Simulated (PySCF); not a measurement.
# A workflow on PH2

We compute a series of 17 runs (UPBE0-D4/def2-TZVP, UCCSD(T)/aug-cc-pVDZ, USVWN5/aug-cc-pVDZ, UPBE/aug-cc-pVDZ, UBLYP/aug-cc-pVDZ, U-revPBE/aug-cc-pVDZ, UTPSS/aug-cc-pVDZ, U-r2SCAN/aug-cc-pVDZ, and more) of H2P. 

The calculation is run with PySCF 2.14.0.

## Step 1: The molecule

The species is PH2 (3 atoms), meant as a doublet with charge 0. The shape is cut from that of the parent molecule. The run starts from this shape.

Bond lengths: P1–H2 1.435 Å, P1–H3 1.424 Å. Angles: H2–P1–H3 91.6°.

## Step 2: A structure relaxation at UPBE0-D4/def2-TZVP (density fitting with def2-universal-jkfit) (run 1)

calc.py

```python
from pyscf import gto, dft
from pyscf.geomopt.geometric_solver import kernel as optimise

system = gto.M(
    atom='''
P   -0.376116   1.056103   0.076611
H    0.507139   1.525347  -0.952199
H    0.566301   1.386242   1.092109
''',
    max_memory=1860,
    verbose=3,
    basis='def2-tzvp',
    charge=0,
    spin=1,
)

mf = dft.UKS(system, xc='pbe0')
mf = mf.density_fit(auxbasis='def2-universal-jkfit')
mf.disp = 'd4'
mf.grids.level = 4
mf.max_cycle = 100
mf.conv_tol = 1e-09
converged, mol_eq = optimise(mf, maxsteps=80)
print('converged:', converged)
print(mol_eq.tostring())

mf.reset(mol_eq)
system = mol_eq
mf.kernel()
energy = mf.e_tot
print('E(%s) = %.9f' % ('PBE0', energy))
```

Launch:

```sh
$ OMP_NUM_THREADS=1 python calc.py
```

Output:

```text
maxiter                   80
[... 18 lines left out ...]
> Convergence Criteria:
[... 15 lines left out ...]
WARN: Mole.unit (angstrom) is changed to Bohr
[... 3 lines left out ...]
converged SCF energy = -342.381087190902  <S^2> = 0.7571593  2S+1 = 2.0071465
[... 16 lines left out ...]
converged SCF energy = -342.381130882945  <S^2> = 0.75714692  2S+1 = 2.0071342
[... 26 lines left out ...]
Converged! =D
[... 1 line left out ...]
converged: True
P          -0.37454338        1.05708952        0.07284936
H           0.50481851        1.52378505       -0.94544796
H           0.56703216        1.38680201        1.08910431

WARN: HOMO -0.213739784554813 >= LUMO -0.213739784554809

converged SCF energy = -342.381131035173  <S^2> = 0.75714748  2S+1 = 2.0071348
E(PBE0) = -342.381131035
```

It took 9.6 s on 1 thread of Arm Neoverse V2, shared host; peak memory 0.49 GiB.

Step by step:

| step | energy from the first frame kept (eV) | largest force (eV/Å) |
| --- | --- | --- |
| 0 | 0.0000 | 0.2173 |
| 1 | -0.0012 | 0.0086 |
| 2 | -0.0012 | 0.0004 |

After the run. Bond lengths: P1–H2 1.424 Å, P1–H3 1.424 Å. Angles: H2–P1–H3 91.5°.

## Step 3: Fragment A of bond 2-1: the energy at UCCSD(T)/aug-cc-pVDZ (run 2)

input.py

```python
from pyscf import gto, scf, cc

mol = gto.Mole()
mol.atom = [
    ('P', (-0.374543, 1.057090, 0.072849)),
    ('H', (0.504819, 1.523785, -0.945448)),
    ('H', (0.567032, 1.386802, 1.089104)),
]
mol.spin = 1
mol.max_memory = 1860
mol.charge = 0
mol.verbose = 3
mol.basis = 'aug-cc-pvdz'
mol.build()

mf = scf.UHF(mol)
mf.conv_tol = 1e-10
mf.kernel()
if not mf.converged:
    mf = mf.newton().run(mf.mo_coeff, mf.mo_occ)

mycc = cc.CCSD(mf, frozen=5)
mycc.kernel()
e_t = mycc.ccsd_t()
etot = mycc.e_tot + e_t
print('E = %.10f Eh' % etot)
```

Launch:

```sh
$ OMP_NUM_THREADS=1 python input.py
```

Output:

```text
converged SCF energy = -341.874161955072  <S^2> = 0.76685775  2S+1 = 2.0167873
E(UCCSD) = -342.0143411624528  E_corr = -0.140179207380436
UCCSD(T) correction = -0.00368463718460982
E = -342.0180257996 Eh
```

It took 1.9 s on 1 thread of Arm Neoverse V2, shared host; peak memory 0.23 GiB.

Runs 3 to 8 aren't shown in full; the table further down has their settings and results.

## Step 4: Fragment A of bond 2-1: a single-point energy at UM06-L/aug-cc-pVDZ (run 9)

job.py

```python
from pyscf import gto, dft

mol = gto.M(
    atom='''
P     -0.707784     1.997611     0.137665
H      0.953970     2.879536    -1.786638
H      1.071535     2.620676     2.058108
''',
    spin=1,
    max_memory=1860,
    basis='aug-cc-pvdz',
    charge=0,
    verbose=3,
    unit='bohr',
)

mf = dft.UKS(mol, xc='m06-l')
mf.conv_tol = 1e-10
mf.grids.level = 5
mf.kernel()
if not mf.converged:
    mf = mf.newton().run(mf.mo_coeff, mf.mo_occ)

energy = mf.e_tot
print('Final energy', energy)
```

Launch:

```sh
$ OMP_NUM_THREADS=1 python job.py
```

Output:

```text
WARN: HOMO -0.218789632412808 >= LUMO -0.218789632412809

converged SCF energy = -342.50203976568  <S^2> = 0.75562135  2S+1 = 2.0056135
Final energy -342.5020397656797
```

It took 6.9 s on 1 thread of Arm Neoverse V2, shared host; peak memory 0.27 GiB.

Runs 10 to 16 aren't shown in full; the table further down has their settings and results.

## Step 5: Fragment A of bond 2-1: the energy at UB2PLYP/aug-cc-pVDZ (run 17)

calc.py

```python
from pyscf import gto, dft, mp

molecule = gto.M(
    atom=[
    ('P', (-0.374543, 1.057090, 0.072849)),
    ('H', (0.504819, 1.523785, -0.945448)),
    ('H', (0.567032, 1.386802, 1.089104)),
],
    verbose=3,
    basis='aug-cc-pvdz',
    max_memory=1860,
    charge=0,
    spin=1,
)

calc0 = dft.UKS(molecule, xc='0.53*HF + 0.47*B88, 0.73*LYP')
calc0.grids.level = 5
calc0.conv_tol = 1e-10
calc0.kernel()
if not calc0.converged:
    calc0 = calc0.newton().run(calc0.mo_coeff, calc0.mo_occ)

pt = mp.MP2(calc0, frozen=5).run()
energy = calc0.e_tot + 0.27 * pt.e_corr
print('PT2 part  %.8f' % (0.27 * pt.e_corr))
print('Final energy', energy)
```

Launch:

```sh
$ OMP_NUM_THREADS=1 python calc.py
```

Output:

```text
converged SCF energy = -342.331584072147  <S^2> = 0.75780233  2S+1 = 2.0077872
E(UMP2) = -342.47419850226  E_corr = -0.142614430112439
E(SCS-UMP2) = -342.479716910797  E_corr = -0.148132838649955
PT2 part  -0.03850590
Final energy -342.3700899682776
```

Run time: 3.9 s. Hardware: 1 thread of Arm Neoverse V2, shared host; peak memory 0.25 GiB.

## Step 6: The series

| run | level | task | integral approximation | energy (Eh) | dipole moment (D) of the reference | HOMO energy (eV) | LUMO energy (eV) | wall time |
| --- | --- | --- | --- | --- | --- | --- | --- | --- |
| 1 | UPBE0-D4/def2-TZVP (density fitting with def2-universal-jkfit) | optimise | def2-universal-jkfit | -342.381131 | 0.64 | -7.22 | -3.03 | 9.6 s |
| 2 | UCCSD(T)/aug-cc-pVDZ | energy | none | -342.018026 | 0.67 | -10.23 | 0.56 | 1.9 s |
| 3 | USVWN5/aug-cc-pVDZ | energy | none | -341.210650 | 0.65 | -5.98 | -4.67 | 2.5 s |
| 4 | UPBE/aug-cc-pVDZ | energy | none | -342.338829 | 0.61 | -6.03 | -4.22 | 3.6 s |
| 5 | UBLYP/aug-cc-pVDZ | energy | none | -342.497973 | 0.53 | -5.78 | -4.24 | 3.6 s |
| 6 | U-revPBE/aug-cc-pVDZ | energy | none | -342.441901 | 0.60 | -6.02 | -4.11 | 3.6 s |
| 7 | UTPSS/aug-cc-pVDZ | energy | none | -342.531302 | 0.61 | -6.17 | -4.07 | 7.5 s |
| 8 | U-r2SCAN/aug-cc-pVDZ | energy | none | -342.476553 | 0.66 | -6.46 | -3.70 | 6.9 s |
| 9 | UM06-L/aug-cc-pVDZ | energy | none | -342.502040 | 0.69 | -6.14 | -4.06 | 6.9 s |
| 10 | UPBE0/aug-cc-pVDZ | energy | none | -342.372651 | 0.64 | -7.24 | -3.14 | 3.6 s |
| 11 | UB3LYP/aug-cc-pVDZ | energy | none | -342.527050 | 0.57 | -6.89 | -3.56 | 3.9 s |
| 12 | UBHLYP/aug-cc-pVDZ | energy | none | -342.504314 | 0.61 | -8.19 | -2.21 | 3.9 s |
| 13 | UM06-2X/aug-cc-pVDZ | energy | none | -342.474163 | 0.59 | -7.99 | -2.59 | 7.2 s |
| 14 | UCAM-B3LYP/aug-cc-pVDZ | energy | none | -342.509220 | 0.62 | -8.46 | -2.16 | 4.8 s |
| 15 | U-wB97X/aug-cc-pVDZ | energy | none | -342.496916 | 0.70 | -9.49 | -1.35 | 4.5 s |
| 16 | U-wB97M-V/aug-cc-pVDZ | energy | none | -342.471437 | 0.58 | -9.05 | -1.43 | 12 s |
| 17 | UB2PLYP/aug-cc-pVDZ | energy | none | -342.370090 | 0.61 | -8.22 | -1.80 | 3.9 s |

## Step 7: What came out

| quantity | value |
| --- | --- |
| fragment A of bond 2-1, run 17: total energy | -342.37009 Eh |
| fragment A of bond 2-1, run 17: dipole moment (SCF part) | 0.61 D |
| fragment A of bond 2-1, run 17: HOMO energy (SCF part's orbitals) (highest over α and β) | -8.22 eV |
| fragment A of bond 2-1, run 17: LUMO energy (SCF part's orbitals) (lowest over α and β) | -1.80 eV |
| fragment A of bond 2-1, run 17: ⟨S²⟩ | 0.758 |

In words: Over runs 3, 4, 5, 6, 7, 8, 9, 10, 11, 12, 13, 14, 15, 16, 17 the dipole moment (its size) runs from 0.53 D (UBLYP/aug-cc-pVDZ) to 0.70 D (U-wB97X/aug-cc-pVDZ). Totals of different functionals can't be ranked against each other. All runs together took 90 s, the longest 12 s.
